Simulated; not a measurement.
Input (B3LYP-D3(BJ)/def2-TZVP):

Input:
```yaml
crystal:
  periodic: [false, false, false]
  atoms:
    - {symbol: C, position_ang: [0.98184575, -0.60433996, 0.00711189]}
    - {symbol: C, position_ang: [-0.08265023, 0.41576795, 0.00032240]}
    - {symbol: O, position_ang: [-1.36030094, -0.23513252, 0.01044175]}
    - {symbol: H, position_ang: [-2.05071561, 0.43656436, 0.00172972]}
    - {symbol: H, position_ang: [-0.00223377, 1.05824999, 0.88961156]}
    - {symbol: H, position_ang: [-0.00756741, 1.04018416, -0.90230623]}
    - {symbol: H, position_ang: [1.29738795, -1.04221863, 0.93354559]}
    - {symbol: H, position_ang: [1.28475401, -1.06691964, -0.91134273]}
basis:
  gaussian:
    orbitals: def2-TZVP
hamiltonian:
  xc: b3lyp
  dispersion: d3bj
magnetization: {spin_polarized: true, initial_magnetization: 1}
relax: {f_tol: 0.002, max_steps: 150}
```

End of the output:

```
mean field: 0.46 GiB planned
mean field -4202.41264791 eV, -154.4358163131 hartree, gradient 1.9e-5 eV, S^2 0.754001; 0 other end points of the search recorded, 0 dependent functions left out
the calculation of the forces begins
reference -4202.41287601 eV, -154.4358246958 hartree; 13, 12 occupied and 110, 111 virtual orbitals, 731 factors
relax step  28: F+E_penalty+E_count = -4202.58024290 eV  Δ(F+E_penalty+E_count) = -3.604e-5 eV  max|allowed force component| = 3.378e-3 eV/Å  Δτ_max = 0.0035 Å  (32 SCF iters, accepted)
these checks for a lower state are left out or cut short: starts, cluster_reference, orbital_swaps, neighbouring_geometries, increment
integrals: 0.03 GiB planned
731 factors; their error is unknown
mean field: 0.46 GiB planned
mean field -4202.41264383 eV, -154.4358161632 hartree, gradient 1.9e-5 eV, S^2 0.754001; 0 other end points of the search recorded, 0 dependent functions left out
the calculation of the forces begins
reference -4202.41287192 eV, -154.4358245455 hartree; 13, 12 occupied and 110, 111 virtual orbitals, 731 factors
relax step  29: F+E_penalty+E_count = -4202.58024467 eV  Δ(F+E_penalty+E_count) = -1.770e-6 eV  max|allowed force component| = 1.058e-3 eV/Å  Δτ_max = 0.0018 Å  (33 SCF iters, accepted)
integrals: 0.03 GiB planned
731 factors; their error is unknown
mean field: 0.46 GiB planned
mean field evaluation 224: about -4202.2458 eV, gradient 7.1e0 eV
mean field -4202.41264383 eV, -154.4358161632 hartree, gradient 1.9e-5 eV, S^2 0.754001; 1 other end points of the search recorded, 0 dependent functions left out
the calculation of the forces begins
reference -4202.41287192 eV, -154.4358245455 hartree; 13, 12 occupied and 110, 111 virtual orbitals, 731 factors
Total energy: -4202.58047276 eV, -154.4419837626 hartree
Atom 0 at     0.931531    -0.661097     0.034068 Å, force     0.000568     0.000065     0.000391 eV/Å
Atom 1 at    -0.118288     0.372456     0.110137 Å, force     0.000210    -0.000429    -0.000443 eV/Å
Atom 2 at    -1.369603    -0.197847    -0.263175 Å, force    -0.000630     0.001058     0.000008 eV/Å
Atom 3 at    -2.020926     0.507236    -0.332971 Å, force     0.000052    -0.000464    -0.000078 eV/Å
Atom 4 at    -0.163817     0.793238     1.126588 Å, force    -0.000136    -0.000270     0.000205 eV/Å
Atom 5 at     0.128494     1.216600    -0.560059 Å, force    -0.000217     0.000072    -0.000097 eV/Å
Atom 6 at     1.891820    -0.495759     0.500479 Å, force     0.000274    -0.000089    -0.000146 eV/Å
Atom 7 at     0.781310    -1.532670    -0.585954 Å, force    -0.000120     0.000055     0.000159 eV/Å
Dipole moment:     0.028401     0.369154     0.034779 e Å
```
